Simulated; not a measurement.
Reaction (substitution at a C–C bond): `CCSP` + NH₃ → `NCSP` + CH₄

Program: an electronic-structure code. Geometries: PBE0-D4/def2-TZVP. ΔE: electronic, gas phase. CCSD(T)/CBS adds triple-zeta CCSD(T) − MP2 to the extrapolated MP2 energy (def2 sets, frozen cores). This one scheme is used for every species. DFT in def2-TZVPP. One conformer a species, not always the lowest.

`CCSP`:

Cartesian coordinates in Å:
```
C -0.599 0.464 1.715
C -0.252 -0.360 0.492
S 0.443 0.743 -0.781
P 0.786 -0.661 -2.311
H 0.285 0.959 2.123
H -1.016 -0.179 2.494
H -1.337 1.233 1.478
H -1.138 -0.851 0.087
H 0.485 -1.127 0.734
H 2.117 -0.291 -2.640
H 0.227 0.071 -3.391
```

NH₃:

Cartesian coordinates in Å:
```
N 0.164 0.221 -0.059
H -0.757 0.508 0.247
H 0.037 -0.378 -0.865
H 0.557 -0.352 0.678
```

`NCSP`:

Cartesian coordinates in Å:
```
N -0.808 -1.467 0.293
C 0.495 -0.949 0.534
S 0.664 0.881 0.793
P 0.018 1.511 -1.103
H -1.172 -1.146 -0.596
H -1.459 -1.196 1.019
H 1.158 -1.227 -0.285
H 0.905 -1.362 1.458
H 1.070 2.413 -1.411
H -0.870 2.542 -0.703
```

CH₄:

Cartesian coordinates in Å:
```
C 0.000 0.000 0.000
H 0.271 0.417 0.969
H -0.490 0.766 -0.601
H -0.680 -0.840 0.143
H 0.898 -0.343 -0.512
```

(1) Is it downhill or uphill in electronic energy at CCSD(T)/CBS, and by how much? (Best estimate.)

(2) What do these levels give: PBE-D4, BLYP-D4, r2SCAN0-D4, ωB97X-V, PBE, r2SCANh, CAM-B3LYP, HF/def2-SVP, MP2/def2-TZVPP, CCSD/def2-TZVPP, SCS-MP2/def2-QZVPP, MP2/CBS(def2)? (Best estimate.)

Largest T1 diagnostic among the species: 0.012.

Answers

(1) Computed: Uphill: ΔE = +17.9 kJ/mol.

(2) The program gave: PBE-D4 5.8, BLYP-D4 4.3, r2SCAN0-D4 11.6, ωB97X-V 12.8, PBE 6.3, r2SCANh 9.5, CAM-B3LYP 10.9, HF/def2-SVP 6.8, MP2/def2-TZVPP 17.6, CCSD/def2-TZVPP 17.7, SCS-MP2/def2-QZVPP 18.6, MP2/CBS(def2) 19.4 kJ/mol.

At CCSD(T), def2-SVP lies −11.7 kJ/mol from the extrapolated value and def2-TZVPP −1.8 kJ/mol. Leaving LDA and LC-ωPBE aside and taking each functional with its dispersion term where it has one, the values, not all of them listed here, spread over 10.7 kJ/mol, from BLYP-D4 to PBE-QIDH. LDA lies −3.0 kJ/mol from PBE without D4.

Wall times of runs on species here (4 to 11 atoms): BLYP-D4/def2-TZVPP single point (4 runs), 0.25 to 3.1 s each on 2 to 4 threads; PBE-D4/def2-TZVPP single point (4 runs), 0.3 to 3.8 s each on 2 to 4 threads; LC-wPBE/def2-TZVPP single point (3 runs), 0.75 to 3.9 s each on 2 to 4 threads; CCSD(T)/def2-QZVPP single point (2 runs), 4.8 to 10 s each on 2 threads; MP2/def2-QZVPP single point (2 runs), 21 to 31 s each on 2 to 4 threads; PBE0-D4/def2-TZVP vibrational analysis (4 runs), 1.7 s to 3.3 min each on 2 to 4 threads. They ran on AMD EPYC 7R13 or Arm Neoverse V1 (where recorded). Some hosts were shared, so the times are rough. The program was a development build.
